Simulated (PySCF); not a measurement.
Excitations are Tamm–Dancoff values on a coarser integration grid. The basis has no diffuse functions, so Rydberg states are missing or too high.

Cartesian coordinates (Å):
SMILES: C1=CCC1
```xyz
10

C      0.3779     1.0678    -0.1469
C      1.1417    -0.0206    -0.0257
C     -0.0302    -0.9698     0.1257
C     -0.9280     0.3095    -0.0168
H      0.5948     2.1190    -0.2876
H      2.2116    -0.1850    -0.0311
H     -0.1529    -1.7065    -0.6713
H     -0.1092    -1.4799     1.0882
H     -1.5747     0.3195    -0.8969
H     -1.5310     0.5461     0.8625
```
Charge 0, spin multiplicity 1.

Q: What is the computed S1 oscillator strength, total energy, T1 excitation (TDA), brightest of the four lowest singlets (TDA) and S1 excitation (TDA) (TPSSh-D3(BJ)/def2-TZVP // B3LYP-D3(BJ)/def2-TZVP in PySCF)?

A: 
| Property | Value |
|---|---|
| S1 oscillator strength | 0.006 |
| total energy | -156.0523 Ha |
| T1 excitation (TDA) | 4.36 eV |
| brightest of the four lowest singlets (TDA) | 7.70 eV |
| S1 excitation (TDA) | 7.47 eV |
